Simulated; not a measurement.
Input for the program: R-CCSD(T)/cc-pVTZ on C3H6 (SMILES C=CC), a point of a torsion scan.

Input:
```yaml
crystal:
  periodic: [false, false, false]
  atoms:
    - {symbol: C, position_ang: [0.58786729, -1.27903348, 1.25554703]}
    - {symbol: C, position_ang: [0.25442982, -0.25357058, 0.49533856]}
    - {symbol: C, position_ang: [-1.13468823, 0.04281157, 0.03632259]}
    - {symbol: H, position_ang: [-0.14133790, -2.00423941, 1.57885560]}
    - {symbol: H, position_ang: [1.60082193, -1.44577673, 1.58002004]}
    - {symbol: H, position_ang: [1.00670884, 0.46250385, 0.18921982]}
    - {symbol: H, position_ang: [-1.54005946, 0.88321480, 0.60090409]}
    - {symbol: H, position_ang: [-1.14314631, 0.31157893, -1.01823630]}
    - {symbol: H, position_ang: [-1.78550479, -0.81466828, 0.19108913]}
basis:
  gaussian:
    orbitals: cc-pVTZ
magnetization: {spin_polarized: false}
correlation: {method: ccsd_t, electrons: outside_noble_gas}
scf: {lower_state_search: off}
```

The head of its log:

```
WARN dft: RAYON_NUM_THREADS=1 ignored (pool sized by the plan → 1); use --threads N
Functional definition: HF
these checks for a lower state are left out or cut short: stability, starts, cluster_reference, orbital_swaps, neighbouring_geometries, increment
integrals: 0.55 GiB planned
972 factors; integrals over basis functions are off by at most 9.0e-4 eV
mean field: 0.36 GiB planned
mean field evaluation 1: about -3184.4863 eV, gradient 2.9e1 eV
mean field evaluation 2: about -3184.4875 eV, gradient 2.9e1 eV
mean field evaluation 4: about -3186.8672 eV, gradient 2.7e0 eV
mean field evaluation 8: about -3186.8946 eV, gradient 1.9e-1 eV
mean field -3186.89472965 eV, -117.1162211599 hartree, gradient 3.8e-6 eV, S^2 0.000000; 0 other end points of the search recorded, 0 dependent functions left out
3 core orbitals not correlated
reference -3186.89472965 eV, -117.1162211599 hartree; 9, 9 occupied and 162, 162 virtual orbitals, 972 factors
```

Problem. What total energy does the run end on?

Solution. -117.6814 hartree (reference determinant -117.1162, T1 diagnostic 0.010).
